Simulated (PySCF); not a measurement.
# O2S (sulfur dioxide) at CISD/STO-3G

Aim: the energy change on altering one bond length of O2S (sulfur dioxide) at CISD/STO-3G, from 2 runs. 

Program for the calculation: PySCF 2.14.0.

## 1. The system as given

O2S has 3 atoms, charge 0, and is taken as a singlet. SMILES: `O=S=O`. The shape is that of a PBE0-D4/def2-TZVP optimisation.

Bond lengths: O1–S2 1.431 Å, S2–O3 1.431 Å. Angles: O1–S2–O3 118.9°.

## 2. The energy at CISD/STO-3G

The input, input.py:

```python
from pyscf import gto, ci

mol = gto.M(
    atom='O -0.974420 0.645900 -0.459510; S 0.269520 0.357380 0.186790; O 0.704900 -1.003280 0.272720',
    verbose=3,
    max_memory=1860,
    basis='sto-3g',
    spin=0,
)

mf = mol.RHF()
mf.conv_tol = 1e-10
mf.kernel()
if not mf.converged:
    mf = mf.newton().run(mf.mo_coeff, mf.mo_occ)

cisd = ci.CISD(mf, frozen=7)
cisd.kernel()
e_final = cisd.e_tot
print('E = %.10f Eh' % e_final)
```

Started as:

```sh
$ OMP_NUM_THREADS=1 python input.py
```

Output:

```text
converged SCF energy = -540.602692506144
E(RCISD) = -540.7829631912264  E_corr = -0.1802706850827835
E = -540.7829631912 Eh
```

It took 0.5 s on 1 thread of AMD EPYC 9R45 (Zen 5), shared host; peak memory 0.12 GiB.

## 3. The distorted shape, same level

The input, mol.xyz:

```xyz
3
O2S
O     -1.192110     1.326229    -0.502475
S      0.051830     1.037709     0.143825
O      0.704900    -1.003280     0.272720
```

The input, calc.py:

```python
from pyscf import gto, ci

mol = gto.Mole()
mol.atom = 'mol.xyz'
mol.spin = 0
mol.verbose = 3
mol.basis = 'sto-3g'
mol.max_memory = 1860
mol.build()

mf = mol.RHF()
mf.conv_tol = 1e-10
mf.kernel()
if not mf.converged:
    mf = mf.newton().run(mf.mo_coeff, mf.mo_occ)

cisd = ci.CISD(mf, frozen=7)
cisd.kernel()
energy = cisd.e_tot
print(f'total energy: {energy:.8f} hartree')
```

Started as:

```sh
$ OMP_NUM_THREADS=1 python calc.py
```

Output:

```text
converged SCF energy = -540.568138951262
E(RCISD) = -540.7537642608843  E_corr = -0.1856253096220827
total energy: -540.75376426 hartree
```

It took 0.54 s on 1 thread of AMD EPYC 9R45 (Zen 5), shared host; peak memory 0.12 GiB.

## 4. Results

Level: CISD/STO-3G, 7 core orbitals frozen.

```
                                                         quantity          value
                                        first shape: total energy  -540.78296 Eh
                first shape: dipole moment (Hartree–Fock density)         1.76 D
                 first shape: HOMO energy (Hartree–Fock orbitals)       -7.68 eV
                 first shape: LUMO energy (Hartree–Fock orbitals)        4.68 eV
               first shape: HOMO–LUMO gap (Hartree–Fock orbitals)       12.36 eV
         first shape: correlation energy (7 core orbitals frozen)     -180.3 mEh
                                    distorted shape: total energy  -540.75376 Eh
            distorted shape: dipole moment (Hartree–Fock density)         1.56 D
             distorted shape: HOMO energy (Hartree–Fock orbitals)       -7.26 eV
             distorted shape: LUMO energy (Hartree–Fock orbitals)        3.85 eV
           distorted shape: HOMO–LUMO gap (Hartree–Fock orbitals)       11.11 eV
     distorted shape: correlation energy (7 core orbitals frozen)     -185.6 mEh
energy change with the S2–O3 bond stretched from 1.431 to 2.147 Å       0.795 eV
```

With the S2–O3 bond stretched from 1.431 to 2.147 Å the energy rises by 0.79 eV (76.7 kJ/mol). The first shape isn't relaxed at this level, so the change isn't measured from a minimum. A restricted reference can't describe the breaking bond well at this length.
